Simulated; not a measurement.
Job for the program: R-B3LYP/def2-TZVPPD on H2S (SMILES S). Files ending in .json are basis or fitting sets from the Basis Set Exchange.

Input:
```yaml
crystal:
  periodic: [false, false, false]
  atoms:
    - {symbol: S, position_ang: [0.19928118, 0.05998854, 3.47284555]}
    - {symbol: H, position_ang: [-0.32056861, 1.29037933, 3.33843434]}
    - {symbol: H, position_ang: [-1.00446254, -0.52493055, 3.36797086]}
basis:
  gaussian:
    orbitals: def2-TZVPPD.json
hamiltonian:
  xc: {name: B3LYP}
scf: {lower_state_search: off}
```

Program output:

```
WARN dft: RAYON_NUM_THREADS=1 ignored (pool sized by the plan → 1); use --threads N
Functional definition: B3LYP
these checks for a lower state are left out or cut short: stability, starts, cluster_reference, orbital_swaps, neighbouring_geometries, increment
integrals: 0.01 GiB planned
462 factors; their error is unknown
mean field: 0.17 GiB planned
mean field evaluation 1: about -10868.4311 eV, gradient 1.4e1 eV
mean field evaluation 2: about -10868.5315 eV, gradient 1.4e1 eV
mean field evaluation 4: about -10868.9702 eV, gradient 4.5e-1 eV
mean field evaluation 8: about -10868.9895 eV, gradient 1.9e-3 eV
mean field -10868.98952953 eV, -399.4279979444 hartree, gradient 7.6e-6 eV, S^2 0.000000; 0 other end points of the search recorded, 0 dependent functions left out
reference -10868.98974436 eV, -399.4280058395 hartree; 9, 9 occupied and 76, 76 virtual orbitals, 462 factors
Total energy: -10868.98974436 eV, -399.4280058395 hartree
Checks for a lower state left out: stability, starts, cluster_reference, orbital_swaps, neighbouring_geometries, increment
```

The calculation finished and met its thresholds.

Cost: around 0.7 core-seconds (rough).
